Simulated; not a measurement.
# Heat of formation of C3H6O3 (1,3,5-trioxane) from total energies

The species is C3H6O3 (12 atoms), meant as a singlet with charge 0. As SMILES, `C1OCOCO1`. Geometry: relaxed at PBE0-D4/def2-TZVP. This is one conformer, not always the lowest.

Total energies at HF/3-21G; the atoms run unrestricted:

| species | state | energy (Eh) |
| --- | --- | --- |
| C3H6O3 | singlet | -339.753068 |
| C | triplet | -37.481070 |
| O | triplet | -74.393657 |
| H | doublet | -0.496199 |

Harmonic wavenumbers at PBE0-D4/def2-TZVP, in cm⁻¹: 298, 299, 465, 536, 537, 772, 985, 985, 997, 1010, 1093, 1093, 1214, 1214, 1248, 1253, 1335, 1335, 1400, 1441, 1441, 1498, 1498, 1516, 2942, 2942, 2957, 3154, 3154, 3158.

Measured heats of formation of the gaseous atoms at 298.15 K, in kJ/mol: C 716.9, O 249.2, H 218.0. Spin-orbit lowering of the atoms at 298 K (mean of the ground term's levels less their thermal mean, from spectra), in kJ/mol: C 0.02, O 0.40. Take 1 Eh = 2625.50 kJ/mol, 1 cm⁻¹ = 0.0119627 kJ/mol, RT = 2.479 kJ/mol.

Task: Work out the heat of formation of the gas at 298 K.

Result: 
1. Electronic atomisation energy: 3 × (-37.481070) + 3 × (-74.393657) + 6 × (-0.496199) − (-339.753068) = 1.151693 Eh = 3023.8 kJ/mol.
2. Zero-point energy: half the sum of the wavenumbers, 21885 cm⁻¹ = 261.8 kJ/mol.
3. Thermal vibrational enthalpy, Σ hcν̃/(exp(hcν̃/kT) − 1): 5.0 kJ/mol. Translation, rotation and pV of a non-linear molecule: 4 RT = 9.9 kJ/mol.
4. The 12 free atoms carry 5/2 RT each: 74.4 kJ/mol.
5. Spin-orbit coupling lowers the free atoms by 3 × 0.02 + 3 × 0.40 = 1.3 kJ/mol.
6. Atomisation enthalpy at 298 K: 3023.8 − 1.3 − 261.8 − 5.0 − 9.9 + 74.4 = 2820.2 kJ/mol.
7. Sum of the atoms' heats of formation: 4206.3 kJ/mol. Heat of formation: 4206.3 − 2820.2 = +1386.1 kJ/mol.

The tabulated value is -465.9 kJ/mol (CRC Handbook of Chemistry and Physics), so this level is off by +1852.0 kJ/mol, or 39.6 % of the atomisation enthalpy that the table implies (4672.2 kJ/mol). Hartree–Fock leaves out correlation, which is larger in the molecule than in the atoms, so it underbinds and puts the heat of formation too high. A basis without polarisation functions underbinds badly. Anharmonicity and any spin-orbit splitting of the molecule are left out.

Cost: 5 timed runs behind this took 0.04 s to 12 min of wall time each (median 0.06 s), on one thread of Arm Neoverse V1 or Intel Xeon at 2.3 GHz. Launch command of the longest: `dft run input.yaml --threads 1 --pin off --max-ram 2610MiB --events-out events.jsonl --progress --plain --runs-dir runs`. The hosts were shared with other jobs. The program was a development build.
